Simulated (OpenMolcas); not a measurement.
# Si3H8 (trisilane): levels of theory compared

Wanted: a comparison of 6 runs (HF/3-21G, HF/6-31G*, BLYP/6-31G*, M06-L/6-31G*, r2SCAN/6-31G*, revPBE/6-31G*) of Si3H8 (trisilane). 

The calculation is run with OpenMolcas 26.06.

1 further run of the same task is left out (set aside as unsound or not needed).

## Step 1: The molecule

The species is Si3H8 (11 atoms), meant as a singlet with charge 0. As SMILES, `[SiH3][SiH2][SiH3]`. The shape is that of a PBE0-D4/def2-TZVP optimisation.

Bond lengths: Si1–Si2 2.338 Å, Si2–Si3 2.338 Å, Si1–H4 1.488 Å, Si1–H5 1.488 Å, Si1–H6 1.488 Å, Si2–H7 1.490 Å, Si2–H8 1.490 Å, Si3–H9 1.488 Å, Si3–H10 1.488 Å, Si3–H11 1.488 Å. Some angles: Si1–Si2–Si3 110.4°, Si1–Si2–H7 109.6°, Si1–Si2–H8 109.6°, Si3–Si2–H7 109.6°, Si3–Si2–H8 109.6°, Si2–Si1–H4 111.2°, Si2–Si1–H5 109.8°, Si2–Si1–H6 109.8°, Si2–Si3–H9 109.8°, Si2–Si3–H10 109.8°.

## Step 2: Energy and gradient at HF/3-21G (run 1)

Input file mol.input:

```
>>> EXPORT MOLCAS_PRINT=2

&GATEWAY
  BasLib=$CurrDir
  Coord
  11
  angstrom
  Si      -1.292570       1.366730      -0.525270
  Si      -0.462570      -0.807300      -0.296320
  Si       1.631930      -0.774400       0.742750
  H       -2.625850       1.367720      -1.185120
  H       -0.354030       2.180440      -1.344070
  H       -1.422540       2.000090       0.814640
  H       -0.343400      -1.440160      -1.640160
  H       -1.410380      -1.620800       0.516390
  H        1.515950      -0.154940       2.090430
  H        2.583820       0.031780      -0.068050
  H        2.179610      -2.149160       0.894770
  Basis=3-21G
  Group=NoSym

&SEWARD

&SCF
  Thresholds=1e-10 1e-07 1e-07 1e-05
  PrOrbitals=1 1

&ALASKA
```

The basis set 3-21G is read from a file made from the Basis Set Exchange's data (not shown).

On the command line:

```bash
$ export MOLCAS_MEM=1860
$ pymolcas mol.input > mol.log
```

What it wrote:

```text
--- Start Module: gateway ---
[...]
--- Stop Module: gateway /rc=_RC_ALL_IS_WELL_ ---
[...]
      Basis functions           55
[...]
--- Start Module: scf ---
[...]
       Convergence after  11 Iterations
[...]
::    Total SCF energy                               -866.7987934024
[...]
      Total spin, S                                     0.0000000000
[...]
      Total electronic charge=   50.000000
      Total            charge=   -0.000000
[...]
      Dipole Moment (debye):
      Origin of the operator (angstrom)=   -0.0361   -0.0630   -0.0231
                   X= -2.4835E-02               Y= -4.3237E-02               Z= -1.5743E-02           Total=  5.2288E-02
      Quadrupole Moment (debye*angstrom):
[...]
--- Stop Module: scf /rc=_RC_ALL_IS_WELL_ ---
--- Start Module: alaska ---
[...]
 *              Molecular gradients               *
 **************************************************
  Irreducible representation: a
 ------------------------------------------------------------------------------------------
                              X                       Y                       Z
 ------------------------------------------------------------------------------------------
  SI1               4.14092661985777E-03   -8.24672682887417E-03    1.35785838476332E-03
  SI2               4.84380690866004E-03    8.45081433818784E-03    3.10335694378816E-03
  SI3              -8.35372420465852E-03    8.94715941996305E-04   -4.05781337191424E-03
  H4                2.42981745196769E-04    1.24708311731170E-04    1.30432438655514E-04
  H5               -4.89765910311579E-04   -1.27183297990996E-05   -8.64671521902949E-05
  H6               -3.67003317472747E-04    8.59821122922710E-06   -3.40282100547373E-04
  H7               -2.22809528952761E-04   -3.24009786828672E-04   -3.88118479448529E-05
  H8               -1.43771169358597E-04   -3.13908855016809E-04   -1.92914840370761E-04
[...]
--- Stop Module: alaska /rc=_RC_ALL_IS_WELL_ ---
[...]
```

Wall time 2.1 s (1 thread of Arm Neoverse V2, shared host); peak memory 0.39 GiB.

## Step 3: Energy and gradient at HF/6-31G(d) (spherical functions) (run 2)

Input file test.inp:

```
&GATEWAY
 BasLib = $CurrDir
 Coord
 11
 angstrom
 Si      -1.292570       1.366730      -0.525270
 Si      -0.462570      -0.807300      -0.296320
 Si       1.631930      -0.774400       0.742750
 H       -2.625850       1.367720      -1.185120
 H       -0.354030       2.180440      -1.344070
 H       -1.422540       2.000090       0.814640
 H       -0.343400      -1.440160      -1.640160
 H       -1.410380      -1.620800       0.516390
 H        1.515950      -0.154940       2.090430
 H        2.583820       0.031780      -0.068050
 H        2.179610      -2.149160       0.894770
 Basis = 6-31Gs
 Group = NoSym

&SEWARD

&SCF
 Thresholds = 1e-10 1e-07 1e-07 1e-05
 PrOrbitals = 1 2

&ALASKA
```

The basis set 6-31G* is read from a file made from the Basis Set Exchange's data (not shown).

On the command line:

```bash
$ export MOLCAS_MEM=1860
$ pymolcas test.inp > test.log
```

What it wrote:

```text
--- Start Module: gateway ---
[...]
--- Stop Module: gateway /rc=_RC_ALL_IS_WELL_ ---
[...]
      Basis functions           70
[...]
--- Start Module: scf ---
[...]
       Convergence after  11 Iterations
[...]
::    Total SCF energy                               -871.3824984637
[...]
      Total spin, S                                     0.0000000000
[...]
      Total electronic charge=   50.000000
      Total            charge=   -0.000000
[...]
      Dipole Moment (debye):
      Origin of the operator (angstrom)=   -0.0361   -0.0630   -0.0231
                   X= -4.8329E-02               Y= -8.4244E-02               Z= -3.0797E-02           Total=  1.0189E-01
      Quadrupole Moment (debye*angstrom):
[...]
--- Stop Module: scf /rc=_RC_ALL_IS_WELL_ ---
[...]
--- Start Module: alaska ---
[...]
 *              Molecular gradients               *
 **************************************************
  Irreducible representation: a
 ------------------------------------------------------------------------------------------
                              X                       Y                       Z
 ------------------------------------------------------------------------------------------
  SI1               3.66113699839499E-03   -6.45035351376677E-03    1.27201321541737E-03
  SI2               3.53262912972863E-03    6.16311912650502E-03    2.26521322587336E-03
  SI3              -6.70710345990067E-03    1.13495952958842E-03   -3.22497087709017E-03
  H4               -3.46044416041158E-03   -3.60201065980337E-04   -1.74344451123964E-03
  H5                2.48501676843338E-03    1.63448169105074E-03   -2.13337868974950E-03
  H6               -2.83901063041880E-04    1.16724588319173E-03    3.45431311813549E-03
  H7                5.08208424748968E-04   -1.26302662900013E-03   -3.31028541687850E-03
  H8               -2.22284457157640E-03   -1.72788018227710E-03    2.21434845719903E-03
[...]
--- Stop Module: alaska /rc=_RC_ALL_IS_WELL_ ---
[...]
```

Wall time 5.4 s (1 thread of Arm Neoverse V2, shared host); peak memory 0.41 GiB.

Run 3 isn't shown in full; the table further down has it.

## Step 4: Energy and forces at M06-L/6-31G(d) (spherical functions) (run 4)

Input file input.xyz:

```xyz
11

Si    -1.292570     1.366730    -0.525270
Si    -0.462570    -0.807300    -0.296320
Si     1.631930    -0.774400     0.742750
H     -2.625850     1.367720    -1.185120
H     -0.354030     2.180440    -1.344070
H     -1.422540     2.000090     0.814640
H     -0.343400    -1.440160    -1.640160
H     -1.410380    -1.620800     0.516390
H      1.515950    -0.154940     2.090430
H      2.583820     0.031780    -0.068050
H      2.179610    -2.149160     0.894770
```

Input file run.input:

```
&gateway
 baslib = $CurrDir
 coord = input.xyz
 basis = 6-31Gs
 group = NoSym

&seward
 gridinput
 Grid=UltraFine
 End of Grid

&scf
 ksdft = M06L
 thresholds = 1e-10 1e-07 1e-07 1e-05
 prorbitals = 1 1

&alaska
```

The basis set 6-31G* is read from a file made from the Basis Set Exchange's data (not shown).

On the command line:

```bash
$ export MOLCAS_MEM=1860
$ pymolcas run.input > run.log
```

What it wrote:

```text
--- Start Module: gateway ---
[...]
--- Stop Module: gateway /rc=_RC_ALL_IS_WELL_ ---
[...]
      Basis functions           70
[...]
--- Start Module: scf ---
[...]
       Convergence after  12 Iterations
[...]
::    Total KS-DFT energy                            -873.2141692523
[...]
      Total spin, S                                     0.0000000000
[...]
      Total electronic charge=   50.000000
      Total            charge=   -0.000000
[...]
      Dipole Moment (debye):
      Origin of the operator (angstrom)=   -0.0361   -0.0630   -0.0231
                   X= -3.5303E-02               Y= -6.1531E-02               Z= -2.2493E-02           Total=  7.4420E-02
      Quadrupole Moment (debye*angstrom):
[...]
--- Stop Module: scf /rc=_RC_ALL_IS_WELL_ ---
[...]
--- Start Module: alaska ---
[...]
 *              Molecular gradients               *
 **************************************************
  Irreducible representation: a
 ------------------------------------------------------------------------------------------
                              X                       Y                       Z
 ------------------------------------------------------------------------------------------
  SI1               3.83054981138997E-04    8.32154717615552E-04    2.58320493177866E-04
  SI2              -5.38067309402201E-04   -9.42273171986585E-04   -3.45275364765918E-04
  SI3               5.15659952563752E-04    7.31787535229067E-04    3.09191537267495E-04
  H4               -1.72242452886540E-03   -4.80427646465054E-04   -8.92786292476355E-04
  H5                1.27303790693611E-03    7.13887673424729E-04   -1.18642683071535E-03
  H6               -2.10991540561589E-04    4.63088887570962E-04    1.80906501116196E-03
  H7                4.06989027708138E-04   -3.47650172345837E-04   -1.52960798208746E-03
  H8               -9.37626857510754E-04   -5.76803716373586E-04    1.19249866801141E-03
[...]
--- Stop Module: alaska /rc=_RC_ALL_IS_WELL_ ---
[...]
```

Wall time 34 s (1 thread of Arm Neoverse V2, shared host); peak memory 0.42 GiB.

Run 5 isn't shown in full; the table further down has it.

## Step 5: Energy and forces at revPBE/6-31G(d) (spherical functions) (run 6)

Input file mol.inp:

```
&GATEWAY
 BasLib
 $CurrDir
 BasisSet
 Si.6-31Gs....
 Si1 -1.292570 1.366730 -0.525270 angstrom
 Si2 -0.462570 -0.807300 -0.296320 angstrom
 Si3 1.631930 -0.774400 0.742750 angstrom
 End of Basis
 BasisSet
 H.6-31Gs....
 H4 -2.625850 1.367720 -1.185120 angstrom
 H5 -0.354030 2.180440 -1.344070 angstrom
 H6 -1.422540 2.000090 0.814640 angstrom
 H7 -0.343400 -1.440160 -1.640160 angstrom
 H8 -1.410380 -1.620800 0.516390 angstrom
 H9 1.515950 -0.154940 2.090430 angstrom
 H10 2.583820 0.031780 -0.068050 angstrom
 H11 2.179610 -2.149160 0.894770 angstrom
 End of Basis

&SEWARD
 GridInput
 Grid=UltraFine
 End of Grid

&SCF
 KSDFT
 revPBE
 Thresholds
 1e-10 1e-07 1e-07 1e-05
 PrOrbitals
 1

&ALASKA
```

The basis set 6-31G* is read from a file made from the Basis Set Exchange's data (not shown).

On the command line:

```bash
$ export MOLCAS_MEM=1860
$ pymolcas mol.inp > mol.log
```

What it wrote:

```text
--- Start Module: gateway ---
[...]
--- Stop Module: gateway /rc=_RC_ALL_IS_WELL_ ---
[...]
      Basis functions           70
[...]
--- Start Module: scf ---
[...]
       Convergence after  13 Iterations
[...]
::    Total KS-DFT energy                            -873.0264075669
[...]
      Total spin, S                                     0.0000000000
[...]
      Total electronic charge=   50.000000
      Total            charge=   -0.000000
[...]
      Dipole Moment (debye):
      Origin of the operator (angstrom)=   -0.0361   -0.0630   -0.0231
                   X= -2.8925E-02               Y= -5.0421E-02               Z= -1.8442E-02           Total=  6.0984E-02
      Quadrupole Moment (debye*angstrom):
[...]
--- Stop Module: scf /rc=_RC_ALL_IS_WELL_ ---
[...]
--- Start Module: alaska ---
[...]
 *              Molecular gradients               *
 **************************************************
  Irreducible representation: a
 ------------------------------------------------------------------------------------------
                              X                       Y                       Z
 ------------------------------------------------------------------------------------------
  SI1              -2.07103057743296E-05    1.80556240649921E-03    1.38650829133002E-04
  SI2              -9.70474454609516E-04   -1.69685728661939E-03   -6.21781168571367E-04
  SI3               1.46383325464150E-03    7.12769937412983E-04    7.83305261601974E-04
  H4                4.94561977755303E-03   -5.85250226262157E-04    2.39854057257327E-03
  H5               -3.04114447509063E-03   -3.41795031363334E-03    2.91044582239364E-03
  H6                6.75217891200730E-04   -2.79115241520023E-03   -4.60265743064481E-03
  H7               -5.20734359800157E-05    2.74086166989074E-03    4.74586354642348E-03
  H8                3.53899686040515E-03    3.34714189224838E-03   -2.50788327094353E-03
[...]
--- Stop Module: alaska /rc=_RC_ALL_IS_WELL_ ---
[...]
```

Run time: 29 s. Hardware: 1 thread of Arm Neoverse V2, shared host; peak memory 0.42 GiB.

## Step 6: Overview of the runs

```csv
run,level,integration grid,energy (Eh),dipole moment (D),HOMO energy (eV),LUMO energy (eV),wall time
1,HF/3-21G,–,-866.798793,0.05,-10.53,3.30,2.1 s
2,HF/6-31G* (spherical functions),–,-871.382498,0.10,-10.47,3.26,5.4 s
3,BLYP/6-31G* (spherical functions),UltraFine,-873.167597,0.09,-6.70,-0.44,27 s
4,M06-L/6-31G* (spherical functions),UltraFine,-873.214169,0.07,-7.10,-0.28,34 s
5,r2SCAN/6-31G* (spherical functions),UltraFine,-873.123209,0.06,-7.19,-0.37,33 s
6,revPBE/6-31G* (spherical functions),UltraFine,-873.026408,0.06,-6.88,-0.58,29 s
```

## Step 7: Results

| quantity | value |
| --- | --- |
| run 6: total energy | -873.02641 Eh |
| run 6: dipole moment | 0.06 D |
| run 6: HOMO energy | -6.88 eV |
| run 6: LUMO energy | -0.58 eV |
| run 6: HOMO–LUMO gap | 6.30 eV |
| run 6: largest force on an atom | 0.284 eV/Å |

**Reading.** The dipole moment (its size) runs from 0.05 D (HF/3-21G) to 0.10 D (HF/6-31G*). The HOMO–LUMO gap runs from 6.26 eV (BLYP/6-31G*) to 13.82 eV (HF/3-21G). The two ends differ in method and basis. Totals of different functionals can't be ranked against each other. All runs together took 2.2 min, the longest 34 s.
